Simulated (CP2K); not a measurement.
# BLYP-D3(BJ)/DZVP-MOLOPT-SR-GTH (core potential) run of B2NH5 (SMILES BNB)

Aim: the vertical singlet–triplet gap of B2NH5 at BLYP-D3(BJ)/DZVP-MOLOPT-SR-GTH (core potential), from 2 runs. 

The results are computed with CP2K 2026.2.

1 further run of the same task is left out (set aside as unsound or not needed).

### 1 The system as given

B2NH5: 8 atoms, total charge 0, spin state singlet. SMILES: `BNB`. The coordinates come from a PBE0-D4/def2-TZVP relaxation.

Bond lengths: B1–N2 1.417 Å, N2–B3 1.417 Å, B1–H4 1.194 Å, B1–H5 1.197 Å, N2–H6 1.011 Å, B3–H7 1.197 Å, B3–H8 1.194 Å. Angles: B1–N2–B3 125.8°, B1–N2–H6 117.1°, B3–N2–H6 117.1°, N2–B1–H4 118.5°, N2–B1–H5 119.5°, N2–B3–H7 119.4°, N2–B3–H8 118.5°, H4–B1–H5 122.0°, H7–B3–H8 122.0°.

### 2 A single-point energy at BLYP-D3(BJ)/DZVP-MOLOPT-SR-GTH (core potential)

The input, run.inp:

```
&GLOBAL
 PROJECT_NAME run
 RUN_TYPE ENERGY
 PRINT_LEVEL MEDIUM
&END GLOBAL

&FORCE_EVAL
 METHOD Quickstep
 &DFT
  BASIS_SET_FILE_NAME BASIS_MOLOPT
  POTENTIAL_FILE_NAME GTH_POTENTIALS
  CHARGE 0
  MULTIPLICITY 1
  &QS
   METHOD GPW
   EPS_DEFAULT 1.0E-10
  &END QS
  &MGRID
   CUTOFF 400
   REL_CUTOFF 50
   NGRIDS 4
  &END MGRID
  &POISSON
   PERIODIC NONE
   POISSON_SOLVER MULTIPOLE
  &END POISSON
  &SCF
   SCF_GUESS ATOMIC
   EPS_SCF 1.0E-06
   MAX_SCF 80
   ADDED_MOS 3
   &DIAGONALIZATION
    ALGORITHM STANDARD
   &END DIAGONALIZATION
   &MIXING
    METHOD PULAY_MIXING
    ALPHA 0.3
    NBUFFER 8
   &END MIXING
  &END SCF
  # functional
  &XC
   &XC_FUNCTIONAL BLYP
   &END XC_FUNCTIONAL
   &VDW_POTENTIAL
    POTENTIAL_TYPE PAIR_POTENTIAL
    &PAIR_POTENTIAL
     TYPE DFTD3(BJ)
     PARAMETER_FILE_NAME dftd3.dat
     REFERENCE_FUNCTIONAL BLYP
     R_CUTOFF 15
    &END PAIR_POTENTIAL
   &END VDW_POTENTIAL
  &END XC
  # extra output
  &PRINT
   &MOMENTS
    PERIODIC F
    REFERENCE COM
    MAX_MOMENT 1
   &END MOMENTS
   &MO ON
    ENERGIES T
    OCCUPATION_NUMBERS T
    NDIGITS 6
    &EACH
     QS_SCF 0
    &END EACH
    ADD_LAST NUMERIC
   &END MO
   &HIRSHFELD OFF
   &END HIRSHFELD
  &END PRINT
 &END DFT
 # structure
 &SUBSYS
  # box in angstrom
  &CELL
   ABC [angstrom] 10.1 10.7 9.4
   PERIODIC NONE
  &END CELL
  &COORD
   B     -0.828200     0.654900    -0.693300
   N      0.260000     0.377700     0.170800
   B      0.695200    -0.910900     0.567700
   H     -1.449400    -0.261400    -1.140100
   H     -1.097800     1.791200    -0.954100
   H      0.771000     1.169500     0.536500
   H      1.631600    -1.014200     1.305600
   H      0.109700    -1.864100     0.150900
  &END COORD
  &TOPOLOGY
   &CENTER_COORDINATES
   &END CENTER_COORDINATES
  &END TOPOLOGY
  &KIND B
   BASIS_SET DZVP-MOLOPT-SR-GTH-q3
   POTENTIAL GTH-BLYP-q3
  &END KIND
  &KIND N
   BASIS_SET DZVP-MOLOPT-SR-GTH-q5
   POTENTIAL GTH-BLYP-q5
  &END KIND
  &KIND H
   BASIS_SET DZVP-MOLOPT-SR-GTH-q1
   POTENTIAL GTH-BLYP-q1
  &END KIND
 &END SUBSYS
&END FORCE_EVAL
```

Started as:

```
$ OMP_NUM_THREADS=1 cp2k.psmp -i run.inp -o run.out
```

What it wrote:

```text
CP2K| version string:                                       CP2K version 2026.2
[...]
 GLOBAL| Method name                                                        CP2K
[...]
 GLOBAL| Run type                                                         ENERGY
[...]
 DFT| Spin restricted Kohn-Sham (RKS) calculation                            RKS
 DFT| Multiplicity                                                             1
[...]
 DFT| Charge                                                                   0
[...]
 FUNCTIONAL| BECKE88:
 FUNCTIONAL| LYP:
[...]
 QS| Method:                                                                 GPW
[...]
 QS| Density cutoff [a.u.]:                                                200.0
[...]
 QS| Relative density cutoff [a.u.]:                                        25.0
[...]
                             - Atoms:                                          8
[...]
                             - Spherical basis functions:                     64
[...]
 Number of electrons:                                                         16
[...]
     1 NoMix/Diag. 0.30E+00    0.8     1.15583188       -17.7360754156 -1.77E+01
[...]
    15 Pulay/Diag. 0.30E+00    1.0     0.00000082       -18.5442675718  4.03E-06
  *** SCF run converged in    15 steps ***
[...]
  Overlap energy of the core charge distribution:               0.00000951153541
  Self energy of the core charge distribution:                -43.95746856990846
  Core Hamiltonian energy:                                     14.00072817299836
  Hartree energy:                                              17.82701021169127
  Exchange-correlation energy:                                 -6.40622041835733
  Dispersion energy:                                           -0.00832647978814
  Total energy:                                               -18.54426757182889
[...]
                     Mulliken Population Analysis
 #  Atom  Element  Kind  Atomic population                           Net charge
       1     B        1          3.172567                             -0.172567
       2     N        2          4.999482                              0.000518
       3     B        1          3.172646                             -0.172646
       4     H        3          0.941547                              0.058453
       5     H        3          0.941974                              0.058026
       6     H        3          0.888238                              0.111762
       7     H        3          0.941888                              0.058112
       8     H        3          0.941658                              0.058342
 # Total charge                             16.000000                 -0.000000
[...]
  Dipole moment [Debye]
    X=  0.6153807E+00 Y=  0.9555769E+00 Z=  0.4417974E+00  Total=      1.2194284
 ENERGY| Total FORCE_EVAL ( QS ) energy [hartree]            -18.544267571828886
[...]
```

Run time: 16 s. Hardware: 1 thread of Arm Neoverse V2, shared host; peak memory 1.4 GiB.

### 3 The triplet at the same level

The input, molecule.inp:

```
&GLOBAL
    PROJECT molecule
    RUN_TYPE ENERGY
    PRINT_LEVEL MEDIUM
&END

&FORCE_EVAL
    METHOD Quickstep
    &DFT
        BASIS_SET_FILE_NAME BASIS_MOLOPT
        POTENTIAL_FILE_NAME GTH_POTENTIALS
        MULTIPLICITY 3
        SPIN_POLARIZED T
        # Quickstep
        &QS
            METHOD GPW
            EPS_DEFAULT 1.0E-10
        &END
        # real-space grids
        &MGRID
            CUTOFF 400
            REL_CUTOFF 50
            NGRIDS 4
        &END
        # cluster boundary conditions
        &POISSON
            PERIODIC NONE
            POISSON_SOLVER MULTIPOLE
        &END
        # SCF settings
        &SCF
            SCF_GUESS ATOMIC
            EPS_SCF 1.0E-06
            MAX_SCF 40
            &OT
                MINIMIZER DIIS
                PRECONDITIONER FULL_ALL
            &END
            &OUTER_SCF
                EPS_SCF 1.0E-06
                MAX_SCF 5
            &END
        &END
        # functional
        &XC
            &XC_FUNCTIONAL BLYP
            &END
            &VDW_POTENTIAL
                POTENTIAL_TYPE PAIR_POTENTIAL
                &PAIR_POTENTIAL
                    TYPE DFTD3(BJ)
                    PARAMETER_FILE_NAME dftd3.dat
                    REFERENCE_FUNCTIONAL BLYP
                    R_CUTOFF 15
                &END
            &END
        &END
        &PRINT
            &MOMENTS
                PERIODIC F
                REFERENCE COM
                MAX_MOMENT 1
            &END
            &MO_CUBES
                NLUMO 5
                NHOMO -1
                WRITE_CUBE F
            &END
            &HIRSHFELD OFF
            &END
        &END
    &END
    # atoms, cell and kinds
    &SUBSYS
        # vacuum box
        &CELL
            ABC 10.1 10.7 9.4
            PERIODIC NONE
        &END
        &COORD
            B     -0.828200     0.654900    -0.693300
            N      0.260000     0.377700     0.170800
            B      0.695200    -0.910900     0.567700
            H     -1.449400    -0.261400    -1.140100
            H     -1.097800     1.791200    -0.954100
            H      0.771000     1.169500     0.536500
            H      1.631600    -1.014200     1.305600
            H      0.109700    -1.864100     0.150900
        &END
        &TOPOLOGY
            &CENTER_COORDINATES
            &END
        &END
        &KIND B
            BASIS_SET DZVP-MOLOPT-SR-GTH-q3
            POTENTIAL GTH-BLYP-q3
        &END
        &KIND N
            BASIS_SET DZVP-MOLOPT-SR-GTH-q5
            POTENTIAL GTH-BLYP-q5
        &END
        &KIND H
            BASIS_SET DZVP-MOLOPT-SR-GTH-q1
            POTENTIAL GTH-BLYP-q1
        &END
    &END
&END
```

Started as:

```
$ OMP_NUM_THREADS=1 cp2k.psmp -i molecule.inp -o molecule.out
```

What it wrote, cut to the lines that bear on the results:

```text
CP2K| version string:                                       CP2K version 2026.2
[...]
 GLOBAL| Method name                                                        CP2K
[...]
 GLOBAL| Run type                                                         ENERGY
[...]
 DFT| Spin unrestricted (spin-polarized) Kohn-Sham calculation               UKS
 DFT| Multiplicity                                                             3
[...]
 DFT| Charge                                                                   0
[...]
 FUNCTIONAL| BECKE88:
 FUNCTIONAL| LYP:
[...]
 QS| Method:                                                                 GPW
[...]
 QS| Density cutoff [a.u.]:                                                200.0
[...]
 QS| Relative density cutoff [a.u.]:                                        25.0
[...]
                             - Atoms:                                          8
[...]
                             - Spherical basis functions:                     64
[...]
 Number of electrons:                                                          9
[...]
     1 OT DIIS     0.15E+00    1.6     0.10846961       -16.6721498360 -1.67E+01
[...]
    10 OT DIIS     0.15E+00    1.8     0.00000073       -18.3510494554 -2.58E-08
  *** SCF run converged in    10 steps ***
[...]
  Overlap energy of the core charge distribution:               0.00000951153541
  Self energy of the core charge distribution:                -43.95746856990846
  Core Hamiltonian energy:                                     14.00389433889613
  Hartree energy:                                              17.93713008015908
  Exchange-correlation energy:                                 -6.32628833630570
  Dispersion energy:                                           -0.00832647978814
  Total energy:                                               -18.35104945541168
[...]
                     Mulliken Population Analysis
 #  Atom  Element  Kind  Atomic population (alpha,beta) Net charge  Spin moment
       1     B        1         1.989944     1.249292    -0.239236     0.740651
       2     N        2         2.439270     2.534180     0.026550    -0.094910
       3     B        1         1.989333     1.249746    -0.239079     0.739586
[...]
  Dipole moment [Debye]
    X=  0.6354249E+00 Y=  0.9869200E+00 Z=  0.4561579E+00  Total=      1.2593077
[...]
 HOMO - LUMO gap [eV] :    0.150380
 ENERGY| Total FORCE_EVAL ( QS ) energy [hartree]            -18.351049455411676
[...]
```

Run time: 2.7 min. Hardware: 1 thread of Arm Neoverse V2, shared host; peak memory 1.1 GiB.

### 4 What came out

At BLYP-D3(BJ)/DZVP-MOLOPT-SR-GTH (core potential):

| quantity | value |
| --- | --- |
| singlet: total energy | -18.54427 Eh |
| singlet: dipole moment | 1.22 D |
| singlet: HOMO energy | -7.63 eV |
| singlet: LUMO energy | -1.95 eV |
| singlet: HOMO–LUMO gap | 5.68 eV |
| singlet: dispersion energy | -21.86 kJ/mol |
| triplet: total energy | -18.35105 Eh |
| triplet: dipole moment | 1.26 D |
| triplet: HOMO energy (highest over α and β) | -2.72 eV |
| triplet: dispersion energy | -21.86 kJ/mol |
| triplet: ⟨S²⟩ | 2.013 |
| vertical energy of the triplet above the singlet | 5.258 eV |

What this shows: At this shape the triplet lies 5.26 eV (507 kJ/mol) above the singlet.
